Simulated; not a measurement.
A run for the program: R-CCSD(T)/aug-cc-pVDZ on CH4 (SMILES C) with ghost functions, monomers drawn apart or pushed together.

Input:
```yaml
crystal:
  periodic: [false, false, false]
  atoms:
    - {symbol: C, position_ang: [-0.05485938, 0.14571059, 4.28527943]}
    - {symbol: H, position_ang: [-0.27111198, 1.10912571, 3.82602517]}
    - {symbol: H, position_ang: [-0.80611433, -0.57921213, 3.97534154]}
    - {symbol: H, position_ang: [0.92925594, -0.19425678, 3.96612852]}
    - {symbol: H, position_ang: [-0.07140556, 0.24664027, 5.36964007]}
basis:
  gaussian:
    orbitals: aug-cc-pVDZ
    ghost_atoms:
      - {symbol: C, position_ang: [0.04221449, -0.11211833, 0.06518686]}
      - {symbol: H, position_ang: [-0.06439398, -1.09325900, 0.52546081]}
      - {symbol: H, position_ang: [0.07891513, -0.21940730, -1.01807791]}
      - {symbol: H, position_ang: [-0.80741849, 0.51078816, 0.34105329]}
      - {symbol: H, position_ang: [0.96164519, 0.35402960, 0.41628357]}
magnetization: {spin_polarized: false}
correlation: {method: ccsd_t, electrons: outside_noble_gas}
scf: {lower_state_search: off}
```

The head of its log:

```
WARN dft: RAYON_NUM_THREADS=1 ignored (pool sized by the plan → 1); use --threads N
Functional definition: HF
these checks for a lower state are left out or cut short: stability, starts, cluster_reference, orbital_swaps, neighbouring_geometries, increment
integrals: 0.19 GiB planned
1029 factors; integrals over basis functions are off by at most 1.1e-3 eV
mean field: 0.18 GiB planned
mean field evaluation 1: about -1092.4795 eV, gradient 2.4e1 eV
mean field evaluation 2: about -1092.4795 eV, gradient 2.4e1 eV
mean field evaluation 4: about -1093.8777 eV, gradient 1.5e0 eV
mean field evaluation 8: about -1093.8893 eV, gradient 1.9e-4 eV
mean field -1093.88925419 eV, -40.1996886268 hartree, gradient 8.7e-7 eV, S^2 0.000000; 0 other end points of the search recorded, 0 dependent functions left out
1 core orbitals not correlated
reference -1093.88925419 eV, -40.1996886268 hartree; 4, 4 occupied and 113, 113 virtual orbitals, 1029 factors
```

Question: Give the final energy of this run.

Answer: -40.3956 hartree (reference determinant -40.1997, T1 diagnostic 0.007).
